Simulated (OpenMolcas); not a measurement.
# RI-MP2/3-21G (RICD fitting) run of C5H12 (SMILES CCC(C)C)

What is the energy change on altering one bond length of C5H12 at RI-MP2/3-21G (RICD fitting)? 

The calculation is run with OpenMolcas 26.06.

**1. The structure to begin with**

The species is C5H12 (17 atoms), meant as a singlet with charge 0. SMILES: `CCC(C)C`. Geometry: relaxed at GFN2-xTB. This is one conformer, not always the lowest.

Bond lengths: C1–C2 1.524 Å, C2–C3 1.533 Å, C3–C4 1.528 Å, C3–C5 1.527 Å, C1–H6 1.087 Å, C1–H7 1.088 Å, C1–H8 1.088 Å, C2–H9 1.093 Å, C2–H10 1.093 Å, C3–H11 1.096 Å, C4–H12 1.088 Å, C4–H13 1.088 Å, C4–H14 1.088 Å, C5–H15 1.087 Å, C5–H16 1.088 Å, C5–H17 1.088 Å. Some angles: C1–C2–C3 113.6°, C2–C3–C4 109.9°, C2–C3–C5 111.8°, C4–C3–C5 109.8°, C1–C2–H9 109.4°, C1–C2–H10 108.6°, C3–C2–H9 109.1°, C3–C2–H10 108.4°, C2–C1–H6 111.2°, C2–C1–H7 110.2°.

**2. The energy at RI-MP2/3-21G (RICD fitting)**

Input file job.inp:

```
&GATEWAY
 BASLIB
 $CurrDir
 COORD
 17
 angstrom
 C       -0.081870       1.474040      -1.463090
 C        0.686410       0.415750      -0.679920
 C       -0.215160      -0.539830       0.109520
 C        0.617910      -1.682940       0.687130
 C       -0.955980       0.179540       1.233980
 H       -0.604460       2.154930      -0.796530
 H        0.601930       2.059310      -2.074170
 H       -0.812440       1.006350      -2.120170
 H        1.378170       0.905300       0.009850
 H        1.283060      -0.172560      -1.381640
 H       -0.954950      -0.963620      -0.579850
 H       -0.014510      -2.382990       1.228540
 H        1.366650      -1.295210       1.375030
 H        1.129300      -2.225990      -0.104720
 H       -1.624350       0.940480       0.840150
 H       -0.247990       0.655850       1.909420
 H       -1.551720      -0.528410       1.806460
 BASIS
 3-21G
 GROUP
 NoSym
 RICD

&SEWARD

&SCF
 PRORBITALS
 1 1

&MBPT2
 FROZEN
 5
```

The basis set 3-21G is read from a file made from the Basis Set Exchange's data (not shown).

Run with:

```
export MOLCAS_MEM=1860
pymolcas job.inp > job.log
```

Log:

```text
--- Start Module: gateway ---
[...]
--- Stop Module: gateway /rc=_RC_ALL_IS_WELL_ ---
[...]
      Basis functions           69
[...]
--- Start Module: scf ---
[...]
       Convergence after   9 Iterations
[...]
::    Total SCF energy                               -195.2540560118
[...]
      Total spin, S                                     0.0000000000
[...]
      Total electronic charge=   42.000000
      Total            charge=   -0.000000
[...]
      Dipole Moment (debye):
      Origin of the operator (angstrom)=    0.0078   -0.0234   -0.0171
                   X= -1.2296E-02               Y= -6.4673E-03               Z= -3.7302E-02           Total=  3.9805E-02
      Quadrupole Moment (debye*angstrom):
[...]
--- Stop Module: scf /rc=_RC_ALL_IS_WELL_ ---
--- Start Module: mbpt2 ---
[...]
WARNING!
Default frozen orbitals as non valence orbitals is overwritten by user input.
Default values:   5
[...]
       Reference weight ( Cref**2 )         =        0.85630
::    Total MBPT2 energy                             -195.7162538402
[...]
--- Stop Module: mbpt2 /rc=_RC_ALL_IS_WELL_ ---
[...]
```

Run time: 2.3 s. Hardware: 1 thread of Arm Neoverse V1, shared host; peak memory 0.16 GiB.

**3. The distorted shape**

Input file job.inp:

```
* C5H12 RI-MP2
&GATEWAY
BasLib=$CurrDir
Coord
17
angstrom
C       -0.008840       1.520791      -1.397407
C        0.759440       0.462501      -0.614237
C       -0.142130      -0.493079       0.175203
C        0.690940      -1.636189       0.752813
C       -0.882950       0.226291       1.299663
H       -0.531430       2.201681      -0.730847
H        0.674960       2.106061      -2.008487
H       -0.812440       1.006350      -2.120170
H        1.451200       0.952051       0.075533
H        1.356090      -0.125809      -1.315957
H       -0.881920      -0.916869      -0.514167
H        0.058520      -2.336239       1.294223
H        1.439680      -1.248459       1.440713
H        1.202330      -2.179239      -0.039037
H       -1.551320       0.987231       0.905833
H       -0.174960       0.702601       1.975103
H       -1.478690      -0.481659       1.872143
Basis=3-21G
Group=NoSym
RICD
&SEWARD
&SCF
PrOrbitals=1 1
&MBPT2
Frozen=5
```

The basis set 3-21G is read from a file made from the Basis Set Exchange's data (not shown).

Run with:

```
export MOLCAS_MEM=1860
pymolcas job.inp > job.log
```

Log:

```text
--- Start Module: gateway ---
[...]
--- Stop Module: gateway /rc=_RC_ALL_IS_WELL_ ---
[...]
      Basis functions           69
[...]
--- Start Module: scf ---
[...]
       Convergence after   9 Iterations
[...]
::    Total SCF energy                               -195.2473878075
[...]
      Total spin, S                                     0.0000000000
[...]
      Total electronic charge=   42.000000
      Total            charge=   -0.000000
[...]
      Dipole Moment (debye):
      Origin of the operator (angstrom)=    0.0798    0.0227    0.0476
                   X=  5.8239E-02               Y=  2.0029E-02               Z=  3.1982E-02           Total=  6.9396E-02
      Quadrupole Moment (debye*angstrom):
[...]
--- Stop Module: scf /rc=_RC_ALL_IS_WELL_ ---
--- Start Module: mbpt2 ---
[...]
WARNING!
Default frozen orbitals as non valence orbitals is overwritten by user input.
Default values:   5
[...]
       Reference weight ( Cref**2 )         =        0.85514
::    Total MBPT2 energy                             -195.7111443879
[...]
--- Stop Module: mbpt2 /rc=_RC_ALL_IS_WELL_ ---
[...]
```

Wall time 2.2 s (1 thread of Arm Neoverse V1, shared host); peak memory 0.16 GiB.

**4. Summary of results**

At RI-MP2/3-21G (RICD fitting), 5 core orbitals frozen:

| quantity | value |
| --- | --- |
| first shape: total energy | -195.71625 Eh |
| first shape: dipole moment (mean-field density) | 0.04 D |
| first shape: HOMO energy (Hartree–Fock orbitals) | -11.96 eV |
| first shape: LUMO energy (Hartree–Fock orbitals) | 6.95 eV |
| first shape: HOMO–LUMO gap (Hartree–Fock orbitals) | 18.91 eV |
| first shape: correlation energy (5 core orbitals frozen) | -462.2 mEh |
| distorted shape: total energy | -195.71114 Eh |
| distorted shape: dipole moment (mean-field density) | 0.07 D |
| distorted shape: HOMO energy (Hartree–Fock orbitals) | -11.97 eV |
| distorted shape: LUMO energy (Hartree–Fock orbitals) | 6.92 eV |
| distorted shape: HOMO–LUMO gap (Hartree–Fock orbitals) | 18.89 eV |
| distorted shape: correlation energy (5 core orbitals frozen) | -463.8 mEh |
| energy change with the C1–H8 bond stretched from 1.088 to 1.197 Å | 0.139 eV |

**Reading.** With the C1–H8 bond stretched from 1.088 to 1.197 Å the energy rises by 0.14 eV (3.2 kcal/mol). The first shape isn't relaxed at this level, so the change isn't measured from a minimum. Mulliken charges (first shape) of the mean-field density run from -0.58 on C1 to +0.21 on H11; they depend strongly on the basis.
